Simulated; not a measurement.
Cartesian coordinates (Å):
```xyz
7

C     -0.9664    -0.3383     0.2860
C      0.0152     0.4033    -0.2221
C      1.3946     0.0848    -0.0541
N      2.5153    -0.1538     0.0693
H     -2.0006    -0.0617     0.1354
H     -0.7634    -1.2323     0.8599
H     -0.1947     1.2980    -0.7962
```
Charge +1, spin multiplicity 2.

The numbers are results of frozen-core CCSD(T)/cc-pVTZ // B3LYP-D3(BJ)/def2-TZVP, not measurements. The geometry is that of the parent before the electron was removed.

```yaml
HF energy: -169.47785 Ha
MP2 correlation energy: -0.57884 Ha
```

Problem. Estimate the CCSD correlation energy, the (T) correction, the total energy and the T1 diagnostic.

Solution. 
| Property | Result |
|---|---|
| CCSD correlation energy | -0.61904 Ha |
| (T) correction | -0.03044 Ha |
| CCSD(T) total energy | -170.12733 Ha |
| T1 diagnostic | 0.034 |
